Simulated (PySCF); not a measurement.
Predicted microwave data (PBE0/def2-SVPD in PySCF (dipole) on a GFN2-xTB geometry, gas phase) for one isomer of C3H7N:

```
Rotational constants : A = 25023, B = 4641, C = 4483 MHz
Dipole components    : |μa| = 0.08 D, |μb| = 0.76 D, |μc| = 1.16 D
Inertial defect      : -16.34 u·Å²
κ                    : -0.98
```

**Question.** Which candidate fits, each taken in the one conformer that was computed?
A. 2-propanimine, `CC(=N)C`
B. `[NH2:1][CH:2]1[CH2:3][CH2:4]1` with H–N1–C2–C3 35° and 155°
C. `[CH2:1]=[N:2][CH2:3][CH3:4]` with C1–N2–C3–C4 -122°
D. `[CH2:1]=[CH:2][CH2:3][NH2:4]` with C1–C2–C3–N4 -133°, C2–C3–N4–H -179° and 62°

**Answer.** C. It is C=NCC, a near-prolate asymmetric top, point group C1. The candidates at the same level (rigid rotor, commonest isotopes):

```json
{"SMILES": "CC(C)=N", "A (MHz)": "9821", "B (MHz)": "8625", "C (MHz)": "4869", "μa (D)": "1.51", "μb (D)": "1.81", "μc (D)": "0.00", "Δ (u·Å²)": "-6.25", "point group": "Cs", "rotor": "asymmetric top"}
{"SMILES": "C=CCN", "A (MHz)": "26690", "B (MHz)": "4277", "C (MHz)": "4098", "μa (D)": "0.21", "μb (D)": "0.85", "μc (D)": "0.87", "Δ (u·Å²)": "-13.77", "point group": "C1", "rotor": "near-prolate asymmetric top"}
{"SMILES": "C=NCC", "A (MHz)": "25023", "B (MHz)": "4641", "C (MHz)": "4483", "μa (D)": "0.08", "μb (D)": "0.76", "μc (D)": "1.16", "Δ (u·Å²)": "-16.34", "point group": "C1", "rotor": "near-prolate asymmetric top"}
{"SMILES": "NC1CC1", "A (MHz)": "16483", "B (MHz)": "6624", "C (MHz)": "5813", "μa (D)": "0.41", "μb (D)": "1.01", "μc (D)": "0.44", "Δ (u·Å²)": "-20.01", "point group": "–", "rotor": "asymmetric top"}
```

`C=CCN` has C 9 % too low; `NC1CC1` has B 43 % too high; `CC(C)=N` has B 86 % too high. No structure here is proved a minimum.

Time and hardware: 4 timed runs behind this (TDDFT PBE0/def2-SVPD; inputs of 11 atoms) took 8 to 18 s of wall time each, on one thread of Arm Neoverse N1 (where recorded). Some hosts were shared with other jobs, which can slow a run.
